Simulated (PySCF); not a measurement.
Numbering as in the mapped SMILES `[F:1][C@@H:2]1[CH2:3][CH2:4][C@@H:5]1[F:6]`; H(Xn) means a hydrogen on atom n. Ha(C3), Ha(C4) are cis to F1 on the ring; Hb(C3), Hb(C4) are trans to F1 on the ring.

Geometry: PBE0-D3(BJ)/def2-SVP; GIAO shifts from PySCF, gas phase, non-relativistic, averaged over equivalent atoms.

At PBE/pcSseg-2 (300 basis functions, 38 s wall time on 1 thread of an Intel Xeon 6975P-C, shared host):
```
        atoms  δ (ppm)
        F1/F6   -234.7
        C2/C5     95.6
        C3/C4     28.0
  H(C2)/H(C5)     4.98
Ha(C3)/Ha(C4)     2.23
Hb(C3)/Hb(C4)     1.93
```

References, each an isolated molecule treated in the same way: $^{19}$F (142.93 ppm) against CFCl3; $^{13}$C (179.39 ppm), $^{1}$H (31.18 ppm) vs TMS.

Task: Estimate the result of repeating the calculation with BHandHLYP/pcSseg-2.

Result: 
| atoms | δ at BHandHLYP/pcSseg-2 | change |
| --- | --- | --- |
| F1/F6 | -202.9 | +31.8 |
| C2/C5 | 89.2 | -6.4 |
| C3/C4 | 26.7 | -1.3 |
| H(C2)/H(C5) | 4.65 | -0.33 |
| Ha(C3)/Ha(C4) | 2.25 | +0.02 |
| Hb(C3)/Hb(C4) | 1.85 | -0.08 |

References, each an isolated molecule treated in the same way: CFCl3 for $^{19}$F (σref 202.02); $^{13}$C (σref 184.26), $^{1}$H (σref 31.45) vs TMS.

The largest change is at F1/F6 (fluorine on an sp3 carbon). Cost: 300 basis functions, 45 s wall time on 1 thread of an Arm Neoverse V1, shared host.

The carbons averaged at δ 95.6 differ by 10 ppm in this conformer. Unscaled 19F shifts against computed CFCl3 carry errors that often reach 10 to 50 ppm.
